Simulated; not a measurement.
Gas-phase electronic energies from the program, PBE0-D4/def2-TZVP geometries. CCSD(T)/CBS is the MP2 limit (def2-TZVPP, def2-QZVPP) plus CCSD(T) − MP2 in def2-TZVPP, frozen cores. This one scheme is used for every species. DFT in def2-TZVPP. B3LYP here is the variant with VWN-RPA as its local correlation; programs differ in this. Each species was taken in one conformer, which may not be the lowest.

`NCOCF` + `C#N` → `N#CCOCF` + NH₃  (formal exchange of groups at a C–N bond)

```csv
level,ΔE (kJ/mol)
PBE-D4,-19.3
ωB97M-V,-16.4
B3LYP,-17.8
HF/def2-TZVPP,-16.8
CCSD/def2-TZVPP,-16.7
HF/def2-QZVPP,-17.3
SCS-MP2/def2-QZVPP,-17.9
HF/CBS(def2),-17.4
```

Question: What does CCSD(T)/CBS give? (An estimate is asked.)

Answer: Computed: -17.0 kJ/mol. The listed levels differ from it by -2.3, 0.6, -0.8, 0.2, 0.3, -0.3, -0.9, -0.4 kJ/mol.

Largest T1 diagnostic among the species: 0.014.

CCSD(T)/CBS has its own doubt, a few kJ/mol and more with outer-core shells, so smaller differences from it don't rank the levels.

Wall times of runs on species here: CCSD(T)/def2-TZVPP single point (4 runs), 0.6 s to 2.5 min each. They ran on 2 to 4 threads of various AMD EPYC, Arm Neoverse and Intel Xeon processors (where recorded). Some shared hosts; development build.
